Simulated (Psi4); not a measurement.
# SiNH4O− (SMILES N[SiH-]O): HF-D4/aug-pcseg-1 (density fitting)

What is the energy change on altering one bond length of SiNH4O− at HF-D4/aug-pcseg-1 (density fitting)? 

The results are computed with Psi4 1.11.

3 further runs of the same task are left out: 3 set aside as unsound or not needed.

## 1. The structure to begin with

SiNH4O−: 7 atoms, total charge -1, spin state singlet. As SMILES, `N[SiH-]O`. The coordinates come from a GFN2-xTB relaxation. This is one conformer, not always the lowest.

Bond lengths: N1–Si2 1.835 Å, Si2–O3 1.697 Å, N1–H4 1.017 Å, N1–H5 1.016 Å, Si2–H6 1.554 Å, O3–H7 0.962 Å. Angles: N1–Si2–O3 100.2°, N1–Si2–H6 94.0°, O3–Si2–H6 101.8°, Si2–N1–H4 110.5°, Si2–N1–H5 109.5°, Si2–O3–H7 113.4°, H4–N1–H5 105.9°.

## 2. Energy and forces at HF-D4/aug-pcseg-1 (density fitting)

h4nosi.xyz

```xyz
7
H4NOSi
N     -0.940250     0.080330    -0.489950
Si     0.408150     0.625000     0.628660
O      1.725490    -0.181570    -0.074880
H     -0.881470     0.565790    -1.381210
H     -1.837290     0.339730    -0.090590
H      0.007340    -0.353090     1.768080
H      1.518040    -1.076200    -0.360110
```

h4nosi.py

```python
import psi4

psi4.set_memory(1600000000)
psi4.set_num_threads(1)
psi4.core.set_output_file('psi4.out', False)

with open('h4nosi.xyz') as f:
    atoms = ''.join(f.readlines()[2:])
m = psi4.geometry('-1 1\n' + atoms + '')

psi4.set_options({
    'basis': 'aug-pcseg-1',
    'reference': 'rhf',
})

e_tot = psi4.gradient('hf-d4')
print('gradient / Eh bohr^-1')
print(e_tot.np.round(6))
for k, v in sorted(psi4.core.scalar_variables().items()):
    print(f'{k:45s} {v:18.10f}')
```

Launch:

```
$ python h4nosi.py
```

psi4.out:

```text
[...]
  Running in c1 symmetry.
[...]
  Nuclear repulsion =  108.376372008166953
[...]
  Multiplicity = 1
[...]
  Nalpha       = 17
  Nbeta        = 17
[...]
    Number of basis functions: 109
[...]
   @DF-RHF iter   1:  -420.32353244442589   -7.83168e-01   6.42690e-03 ADIIS/DIIS
[...]
   @DF-RHF iter  12:  -420.56572990052399   -5.68434e-11   9.54437e-09 DIIS
[...]
    Orbital Energies [Eh]
    ---------------------
    Doubly Occupied:
       1A    -68.538671     2A    -20.335024     3A    -15.334122
       4A     -5.900229     5A     -4.015410     6A     -4.014045
       7A     -4.012576     8A     -1.131820     9A     -0.932288
      10A     -0.516023    11A     -0.451672    12A     -0.435712
      13A     -0.337654    14A     -0.318430    15A     -0.259848
      16A     -0.236075    17A     -0.051464
[...]
  @DF-RHF Final Energy:  -420.56572990052399
   => Energetics <=
    Nuclear Repulsion Energy =            108.3763720081669533
    One-Electron Energy =                -804.2034370159341279
    Two-Electron Energy =                 275.2806559569536375
    Total Energy =                       -420.5657299005239906
[...]
 Multipole Moments:
 ------------------------------------------------------------------------------------
     Multipole            Electronic (a.u.)      Nuclear  (a.u.)        Total (a.u.)
 ------------------------------------------------------------------------------------
 L = 1.  Multiply by 2.5417464519 to convert [e a0] to [Debye]
 Dipole X            :          2.1125239           -2.5989123           -0.4863884
 Dipole Y            :          0.3872836           -1.4022256           -1.0149420
 Dipole Z            :         -0.3661117           -0.6211001           -0.9872119
 Magnitude           :                                                    1.4970866
[...]
  -Total Gradient:
     Atom            X                  Y                   Z
    ------   -----------------  -----------------  -----------------
       1        0.004611194826    -0.001867496085     0.009829205540
       2        0.010363000273    -0.014184421769    -0.013577673898
       3       -0.007591372255     0.026522135526     0.015024424495
       4        0.002064529996     0.002844152789    -0.010289117113
       5       -0.006889092987     0.002830384719     0.004521488684
       6       -0.000290633956    -0.000054211984     0.000424944865
       7       -0.002267625896    -0.016090543192    -0.005933272573
[...]
```

The script printed:

```text
gradient / Eh bohr^-1
[[ 4.6110e-03 -1.8670e-03  9.8290e-03]
 [ 1.0363e-02 -1.4184e-02 -1.3578e-02]
 [-7.5910e-03  2.6522e-02  1.5024e-02]
 [ 2.0650e-03  2.8440e-03 -1.0289e-02]
 [-6.8890e-03  2.8300e-03  4.5210e-03]
 [-2.9100e-04 -5.4000e-05  4.2500e-04]
 [-2.2680e-03 -1.6091e-02 -5.9330e-03]]
CURRENT ENERGY                                   -420.5657299005
CURRENT REFERENCE ENERGY                         -420.5657299005
DD SOLVATION ENERGY                                 0.0000000000
DISPERSION CORRECTION ENERGY                       -0.0193208497
HF KINETIC ENERGY                                 421.0758972799
HF POTENTIAL ENERGY                              -841.6416271804
HF TOTAL ENERGY                                  -420.5464090508
HF VIRIAL RATIO                                     1.9987884194
HF-D4(BJ,EEQ)ATM DISPERSION CORRECTION ENERGY      -0.0193208497
NUCLEAR REPULSION ENERGY                          108.3763720082
ONE-ELECTRON ENERGY                              -804.2034370159
PCM POLARIZATION ENERGY                             0.0000000000
PE ENERGY                                           0.0000000000
SCF ITERATION ENERGY                             -420.5657299005
SCF ITERATIONS                                     12.0000000000
SCF TOTAL ENERGY                                 -420.5657299005
TWO-ELECTRON ENERGY                               275.2806559570
```

It took 3.9 s on 1 thread of Intel Xeon Platinum 8488C (Sapphire Rapids), shared host; peak memory 0.25 GiB.

## 3. The distorted shape

input.inp

```
memory 1.6 GB

molecule molecule1 {
  -1 1
  N
  Si 1 R2
  O 2 R3 1 A3
  H 1 R4 2 A4 3 D4
  H 1 R5 4 A5 2 D5
  H 2 R6 3 A6 1 D6
  H 3 R7 2 A7 1 D7

  R2 = 1.834703
  R3 = 1.697324
  A3 = 100.17276
  R4 = 1.016598
  A4 = 110.5035
  D4 = -74.70401
  R5 = 1.015607
  A5 = 105.89309
  D5 = 118.47399
  R6 = 3.1084
  A6 = 101.82819
  D6 = 96.36629
  R7 = 0.961642
  A7 = 113.42825
  D7 = -40.59339
}

set globals {
  basis aug-pcseg-1
  reference rhf
}

e_tot, wfn = gradient('hf-d4', return_wfn=True)
```

Launch:

```
$ psi4 -i input.inp -o input.out -n 1
```

input.out:

```text
[...]
  Running in c1 symmetry.
[...]
  Nuclear repulsion =  104.774468145919442
[...]
  Multiplicity = 1
[...]
  Nalpha       = 17
  Nbeta        = 17
[...]
    Number of basis functions: 109
[...]
   @DF-RHF iter   1:  -420.27822887996416   -9.96314e-01   6.11834e-03 ADIIS/DIIS
[...]
   @DF-RHF iter  13:  -420.49443068787144   -3.24007e-12   2.76428e-09 DIIS
[...]
    Orbital Energies [Eh]
    ---------------------
    Doubly Occupied:
       1A    -68.642884     2A    -20.400690     3A    -15.390216
       4A     -6.000244     5A     -4.112516     6A     -4.111647
       7A     -4.110118     8A     -1.195677     9A     -0.988631
      10A     -0.577204    11A     -0.501128    12A     -0.484910
      13A     -0.391882    14A     -0.367823    15A     -0.308291
      16A     -0.183375    17A     -0.072838
[...]
  @DF-RHF Final Energy:  -420.49443068787144
   => Energetics <=
    Nuclear Repulsion Energy =            104.7744681459194425
    One-Electron Energy =                -794.8214809748963035
    Two-Electron Energy =                 269.5706663119933637
    Total Energy =                       -420.4944306878714428
[...]
 Multipole Moments:
 ------------------------------------------------------------------------------------
     Multipole            Electronic (a.u.)      Nuclear  (a.u.)        Total (a.u.)
 ------------------------------------------------------------------------------------
 L = 1.  Multiply by 2.5417464519 to convert [e a0] to [Debye]
 Dipole X            :          6.7060395           -2.5069813            4.1990581
 Dipole Y            :         -2.5006134            0.9262098           -1.5744036
 Dipole Z            :          1.0425130           -2.6088478           -1.5663348
 Magnitude           :                                                    4.7501832
[...]
  -Total Gradient:
     Atom            X                  Y                   Z
    ------   -----------------  -----------------  -----------------
       1       -0.004713991687    -0.006382119682    -0.014661027927
       2        0.006963734640    -0.000645355308     0.008877434551
       3        0.012691019156    -0.000031046336     0.016388476037
       4        0.007747771173     0.001693364520    -0.002813563168
       5        0.000402215707     0.009167320534    -0.001938159637
       6       -0.011907295328     0.003592760257     0.002396509830
       7       -0.011183453661    -0.007394923982    -0.008249669686
[...]
```

Run time: 3.9 s. Hardware: 1 thread of Intel Xeon Platinum 8488C (Sapphire Rapids), shared host; peak memory 0.25 GiB.

## 4. Outcome

At HF-D4/aug-pcseg-1 (density fitting):

| quantity | value |
| --- | --- |
| first shape: total energy | -420.56573 Eh |
| first shape: HOMO energy | -1.40 eV |
| first shape: LUMO energy | 3.69 eV |
| first shape: HOMO–LUMO gap (to an unbound level, set by the basis) | 5.09 eV |
| first shape: dispersion energy | -50.73 kJ/mol |
| first shape: largest force on an atom | 1.615 eV/Å |
| distorted shape: total energy | -420.49443 Eh |
| distorted shape: HOMO energy | -1.98 eV |
| distorted shape: LUMO energy | 3.20 eV |
| distorted shape: HOMO–LUMO gap (to an unbound level, set by the basis) | 5.18 eV |
| distorted shape: dispersion energy | -47.48 kJ/mol |
| distorted shape: largest force on an atom | 1.066 eV/Å |
| energy change with the Si2–H6 bond stretched from 1.554 to 3.108 Å | 1.940 eV |

In words: With the Si2–H6 bond stretched from 1.554 to 3.108 Å the energy rises by 1.94 eV (45 kcal/mol). The first shape isn't relaxed at this level, so the change isn't measured from a minimum. The largest force (first shape) is 1.62 eV/Å: the shape isn't a stationary point for this species at this level.
